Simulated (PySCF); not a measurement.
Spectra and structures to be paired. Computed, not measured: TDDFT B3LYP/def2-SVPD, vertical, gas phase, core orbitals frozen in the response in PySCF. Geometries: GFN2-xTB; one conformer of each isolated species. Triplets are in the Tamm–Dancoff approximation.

A. `FCF` (CH2F2)
B. `N#C[Si@H]1CC[SiH2]OC1` (C4H9NOSi2)
C. `N#C[C@H]1CO[SiH2]C[SiH2]1` (C4H9NOSi2)
D. `NCC1=CCC=C1` (C6H9N)
E. `O=C(F)C1=CCCC1` (C6H7FO)

Lowest singlet levels (six at most, fewer where fewer were computed) with oscillator strengths:

1. 4.92 eV (f 0.040); 5.26 eV (f 0.071); 5.73 eV (f 0.017); 6.18 eV (f 0.021); 6.35 eV (f 0.001); 6.50 eV (f 0.023); T1 3.16 eV
2. 5.95 eV (f 0.025); 6.13 eV (f 0.030); 6.54 eV (f 0.006); 6.87 eV (f 0.001); 6.92 eV (f 0.011); 7.00 eV (f 0.007); T1 5.58 eV
3. 6.78 eV (f 0.008); 7.06 eV (f 0.008); 7.09 eV (f 0.004); 7.21 eV (f 0.008); 7.35 eV (f 0.003); 7.43 eV (f 0.011); T1 6.31 eV
4. 9.09 eV (f 0.032); 9.91 eV (f 0.000); 10.43 eV (f 0.020); 10.63 eV (f 0.072); 10.85 eV (f 0.033); 11.20 eV (f 0.001); T1 8.79 eV
5. 5.09 eV (f 0.001); 5.42 eV (f 0.271); 6.86 eV (f 0.001); 6.88 eV (f 0.002); 6.99 eV (f 0.002); 7.22 eV (f 0.000); T1 3.48 eV

**Question.** Match each spectrum to its molecule.

**Answer.** 1 = D, 2 = B, 3 = C, 4 = A, 5 = E.
- A: S1 at 9.09 eV, HOMO→LUMO (99%); Löwdin shares by element: HOMO fluorine 53%, carbon 23%, hydrogen 12% or more; LUMO carbon 52%, hydrogen 32%, fluorine 8% or more; HOMO -9.78 and LUMO 0.47 eV; point group C2v, 1 of its 6 listed states under f = 0.0005.
- B: S1 at 5.95 eV, HOMO→LUMO (79%), HOMO→LUMO+1 (17%); Löwdin shares by element: HOMO oxygen 32%, carbon 26% or more, silicon 9% or more (atoms not listed hold the other 32%); LUMO carbon 29% or more, nitrogen 24%, silicon 20% or more (atoms not listed hold the other 27%); HOMO -7.58 and LUMO -0.78 eV.
- C: S1 at 6.78 eV, HOMO→LUMO (93%); Löwdin shares by element: HOMO oxygen 25%, carbon 24% or more, nitrogen 10% (atoms not listed hold the other 41%); LUMO silicon 36%, carbon 8% or more, hydrogen 7% or more (atoms not listed hold the other 49%); HOMO -8.13 and LUMO -0.39 eV.
- D: S1 at 4.92 eV, HOMO→LUMO (85%), HOMO-1→LUMO (14%); Löwdin shares by element: HOMO carbon 75% or more (atoms not listed hold the other 25%); LUMO carbon 71% or more (atoms not listed hold the other 29%); HOMO -6.11 and LUMO -0.75 eV.
- E: S1 at 5.09 eV, HOMO-1→LUMO (97%); Löwdin shares by element: HOMO carbon 70% or more (atoms not listed hold the other 31%); LUMO carbon 62% or more, oxygen 19% (atoms not listed hold the other 18%); HOMO -7.68 and LUMO -2.06 eV.

Cost: 5 timed runs behind this (TDDFT B3LYP/def2-SVPD; inputs of 5 to 17 atoms) took 2.9 s to 2.8 min of wall time each (median 90 s), on one thread of Intel Xeon 6975P-C or Intel Xeon at 2.5 GHz (where recorded). Some hosts were shared with other jobs.
